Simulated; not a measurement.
CH₄O, triplet, at the geometry of the source list (a higher spin typed on purpose: for a closed-shell molecule this is an excited state); the program with CASSCF(4,4)/def2-SVP.

Input for the program:
Input:
```yaml
crystal:
  periodic: [false, false, false]
  atoms:
    - {symbol: C, position_ang: [-0.36280000, 0.00350000, 0.01230000]}
    - {symbol: O, position_ang: [0.91570000, -0.43240000, -0.37770000]}
    - {symbol: H, position_ang: [-0.51200000, -0.09350000, 1.09370000]}
    - {symbol: H, position_ang: [-1.07800000, -0.63680000, -0.50010000]}
    - {symbol: H, position_ang: [-0.54360000, 1.04350000, -0.28000000]}
    - {symbol: H, position_ang: [1.58080000, 0.11580000, 0.05190000]}
basis:
  gaussian:
    orbitals: def2-SVP
hamiltonian:
  xc: hf
correlation: {active_space: {window: {electrons: 4, orbitals: 4}}}
magnetization: {spin_polarized: false, initial_magnetization: 2}
```

What the program printed (banner, timings and long lists left out):

```
Functional definition: HF
483 factors; integrals over basis functions are off by at most 1.2e-3 eV
mean field evaluation 1: about -3118.5617 eV, gradient 1.6e1 eV
mean field evaluation 2: about -3118.5648 eV, gradient 1.6e1 eV
mean field evaluation 4: about -3120.6475 eV, gradient 4.2e0 eV
mean field evaluation 8: about -3121.2040 eV, gradient 2.0e-1 eV
mean field evaluation 16: about -3121.1521 eV, gradient 2.4e0 eV
mean field -3121.20457147 eV, -114.7021523731 hartree, gradient 3.2e-6 eV, S^2 2.000000; 1 other end points of the search recorded, 0 dependent functions left out
reference -3121.20457147 eV, -114.7021523731 hartree; 10, 8 occupied and 38, 40 virtual orbitals, 483 factors
state -3121.78579505 eV, -114.7235119455 hartree
Total energy: -3121.78579505 eV, -114.7235119455 hartree
```
